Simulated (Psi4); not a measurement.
# MgCl2 (SMILES [Cl][Mg][Cl]) at wB97M-V/cc-pVTZ

What is the vertical singlet–triplet gap of MgCl2 at wB97M-V/cc-pVTZ? 

Program for the calculation: Psi4 1.11.

9 further runs of the same task are left out: 8 that didn't finish, 1 set aside as unsound or not needed. Runs told in other sessions of the task aren't counted.

## Step 1: Starting point

The species is MgCl2 (3 atoms), meant as a singlet with charge 0. As SMILES, `[Cl][Mg][Cl]`. The shape is that of a PBE0-D4/def2-TZVP optimisation.

Bond lengths: Cl1–Mg2 2.169 Å, Mg2–Cl3 2.169 Å. Angles: Cl1–Mg2–Cl3 179.9°.

## Step 2: The energy at wB97M-V/cc-pVTZ

cl2mg.json reads:

```json
{
 "schema_name": "qcschema_input",
 "schema_version": 1,
 "molecule": {
  "schema_name": "qcschema_molecule",
  "schema_version": 2,
  "symbols": ["Cl", "Mg", "Cl"],
  "geometry": [0.87721087, 3.86033253, 0.8866595, -0.0096376, -0.04006219, -0.00888171, -0.88836025, -3.94272459, -0.9025332],
  "molecular_charge": 0,
  "molecular_multiplicity": 1,
  "fix_symmetry": "c1"
 },
 "driver": "energy",
 "model": {
  "method": "wb97m-v",
  "basis": "cc-pVTZ"
 },
 "keywords": {
  "reference": "rks",
  "puream": true,
  "e_convergence": 1e-09,
  "d_convergence": 1e-08,
  "scf_type": "pk",
  "dft_radial_points": 99,
  "dft_spherical_points": 590
 }
}
```

Started as:

```bash
$ psi4 --qcschema cl2mg.json -n 1 --memory 1600MB
```

stdout:

```text
[...]
  Running in c1 symmetry.
[...]
  Nuclear repulsion =  134.789972198390871
[...]
  Multiplicity = 1
[...]
  Nalpha       = 23
  Nbeta        = 23
[...]
    Number of basis functions: 102
[...]
   @RKS iter   1: -1120.54811988182541   -5.68852e-01   4.00527e-03 ADIIS/DIIS
[...]
   @RKS iter   9: -1120.62866255199424   -9.82254e-11   5.69123e-09 DIIS
[...]
    Orbital Energies [Eh]
    ---------------------
    Doubly Occupied:
       1A   -101.859129     2A   -101.859128     3A    -47.145849
       4A     -9.618281     5A     -9.618279     6A     -7.319038
       7A     -7.319036     8A     -7.316913     9A     -7.316913
      10A     -7.316912    11A     -7.316912    12A     -3.320306
      13A     -2.031903    14A     -2.031903    15A     -2.026485
      16A     -0.909040    17A     -0.904922    18A     -0.470251
      19A     -0.440317    20A     -0.419330    21A     -0.419330
      22A     -0.413785    23A     -0.413785
[...]
  @RKS Final Energy: -1120.62866255199424
   => Energetics <=
    Nuclear Repulsion Energy =            134.7899721983908705
    One-Electron Energy =               -1820.0268063545404402
    Two-Electron Energy =                 620.6758833322492137
    DFT Exchange-Correlation Energy =     -56.2619366993357346
    Empirical Dispersion Energy =           0.0000000000000000
    VV10 Nonlocal Energy =                  0.1942249712420731
    Total Energy =                      -1120.6286625519942390
[...]
 Multipole Moments:
 ------------------------------------------------------------------------------------
     Multipole            Electronic (a.u.)      Nuclear  (a.u.)        Total (a.u.)
 ------------------------------------------------------------------------------------
 L = 1.  Multiply by 2.5417464519 to convert [e a0] to [Debye]
 Dipole X            :         -0.0032484           -0.0010543           -0.0043027
 Dipole Y            :          0.0008937            0.0002905            0.0011842
 Dipole Z            :          0.0000000           -0.0000000            0.0000000
 Magnitude           :                                                    0.0044627
[...]
```

The result, in JSON:

```text
{
 "driver": "energy",
 "model": {
  "method": "wb97m-v",
  "basis": "cc-pVTZ"
 },
 "success": true,
 "return_result": -1120.6286625519942,
 "properties": {
  "calcinfo_nbasis": 102,
  "calcinfo_nmo": 102,
  "calcinfo_nalpha": 23,
  "calcinfo_nbeta": 23,
  "calcinfo_natom": 3,
  "nuclear_repulsion_energy": 134.78997219839087,
  "return_energy": -1120.6286625519942,
  "scf_one_electron_energy": -1820.0268063545404,
  "scf_two_electron_energy": 620.6758833322492,
  "scf_vv10_energy": 0.19422497124207308,
  "scf_xc_energy": -56.261936699335735,
  "scf_dipole_moment": [-0.004302709000324645, 0.0011841630641638012, 1.191088190358825e-15],
  "scf_total_energy": -1120.6286625519942,
  "scf_iterations": 9
 }
}
```

It took 1.9 min on 1 thread of Intel Xeon Platinum 8259CL at 2.50GHz (Skylake/Cascade Lake), shared host; peak memory 1.1 GiB.

## Step 3: The triplet

run.py reads:

```python
import psi4

psi4.set_memory('1600 MB')
psi4.set_num_threads(1)
psi4.core.set_output_file('psi4.out', False)

m = psi4.geometry("""
0 3
Cl     0.464200     2.042800     0.469200
Mg    -0.005100    -0.021200    -0.004700
Cl    -0.470100    -2.086400    -0.477600
units angstrom
symmetry c1
no_reorient
no_com
""")

psi4.set_options({
    'basis': 'cc-pVTZ',
    'reference': 'uks',
    'puream': True,
    'e_convergence': 1e-09,
    'd_convergence': 1e-08,
    'scf_type': 'pk',
    'dft_radial_points': 99,
    'dft_spherical_points': 590,
    'maxiter': 100,
})

energy_value = psi4.energy('WB97M-V', molecule=m)
print(f'total energy {energy_value:.8f} hartree = {energy_value * 27.211386:.5f} eV')
for k, v in sorted(psi4.core.scalar_variables().items()):
    print(f'{k:45s} {v:18.10f}')
```

Started as:

```bash
$ python run.py
```

psi4.out:

```text
[...]
  Running in c1 symmetry.
[...]
  Nuclear repulsion =  134.789972260896889
[...]
  Multiplicity = 3
[...]
  Nalpha       = 24
  Nbeta        = 22
[...]
    Number of basis functions: 102
[...]
   @UKS iter   1: -1120.36422424468219   -3.84956e-01   2.73201e-03 DIIS/ADIIS
[...]
   @UKS iter  11: -1120.39599291040668   -1.40972e-11   7.61580e-09 DIIS
[...]
   @S^2 Observed:                2.008486331E+00
[...]
    Orbital Energies [Eh]
    ---------------------
    Alpha Occupied:
       1A   -101.923728     2A   -101.923723     3A    -47.109432
       4A     -9.682295     5A     -9.682290     6A     -7.390069
       7A     -7.390063     8A     -7.380120     9A     -7.380115
      10A     -7.378276    11A     -7.378271    12A     -3.284929
      13A     -1.994624    14A     -1.994125    15A     -1.993918
      16A     -0.970059    17A     -0.966957    18A     -0.514192
      19A     -0.492188    20A     -0.487147    21A     -0.483813
      22A     -0.465951    23A     -0.462041    24A     -0.192633
    Alpha Virtual:
      25A      0.020758    26A      0.024708    27A      0.060413
[...]
  @UKS Final Energy: -1120.39599291040668
   => Energetics <=
    Nuclear Repulsion Energy =            134.7899722608968887
    One-Electron Energy =               -1818.3540204403307143
    Two-Electron Energy =                 619.1564689616266151
    DFT Exchange-Correlation Energy =     -56.1816322228334286
    Empirical Dispersion Energy =           0.0000000000000000
    VV10 Nonlocal Energy =                  0.1932185302342009
    Total Energy =                      -1120.3959929104066759
  UHF NO Occupations:
  HONO-2 :   22  A 1.9963024
  HONO-1 :   23  A 1.0000000
[...]
 Multipole Moments:
 ------------------------------------------------------------------------------------
     Multipole            Electronic (a.u.)      Nuclear  (a.u.)        Total (a.u.)
 ------------------------------------------------------------------------------------
 L = 1.  Multiply by 2.5417464519 to convert [e a0] to [Debye]
 Dipole X            :          0.3079335           -0.3051908            0.0027427
 Dipole Y            :          1.8806993           -1.8814113           -0.0007120
 Dipole Z            :          0.3770802           -0.3764334            0.0006467
 Magnitude           :                                                    0.0029065
[...]
```

The script printed:

```text
total energy -1120.39599291 hartree = -30487.52784 eV
CURRENT ENERGY                                  -1120.3959929104
CURRENT REFERENCE ENERGY                        -1120.3959929104
DD SOLVATION ENERGY                                 0.0000000000
DFT FUNCTIONAL TOTAL ENERGY                     -1120.3959929104
DFT TOTAL ENERGY                                -1120.3959929104
DFT VV10 ENERGY                                     0.1932185302
DFT XC ENERGY                                     -56.1816322228
GRID ELECTRONS ALPHA                               23.9999997071
GRID ELECTRONS BETA                                21.9999997067
GRID ELECTRONS TOTAL                               45.9999994138
NUCLEAR REPULSION ENERGY                          134.7899722609
ONE-ELECTRON ENERGY                             -1818.3540204403
PCM POLARIZATION ENERGY                             0.0000000000
PE ENERGY                                           0.0000000000
SCF ITERATION ENERGY                            -1120.3959929104
SCF ITERATIONS                                     11.0000000000
SCF TOTAL ENERGY                                -1120.3959929104
TWO-ELECTRON ENERGY                               619.1564689616
XC GRID RADIAL POINTS                              99.0000000000
XC GRID SPHERICAL POINTS                          590.0000000000
XC GRID TOTAL POINTS                           168254.0000000000
```

Run time: 2.5 min. Hardware: 1 thread of Intel Xeon Platinum 8259CL at 2.50GHz (Skylake/Cascade Lake), shared host; peak memory 1.1 GiB.

## Step 4: Summary of results

At wB97M-V/cc-pVTZ:

```
                                        quantity           value
                           singlet: total energy  -1120.62866 Eh
                          singlet: dipole moment          0.01 D
                            singlet: HOMO energy       -11.26 eV
                            singlet: LUMO energy        -0.37 eV
                          singlet: HOMO–LUMO gap        10.89 eV
                           triplet: total energy  -1120.39599 Eh
                          triplet: dipole moment          0.01 D
     triplet: HOMO energy (highest over α and β)        -5.24 eV
                                   triplet: ⟨S²⟩           2.008
vertical energy of the triplet above the singlet        6.331 eV
```

**Reading.** At this shape the triplet lies 6.33 eV (146 kcal/mol) above the singlet.
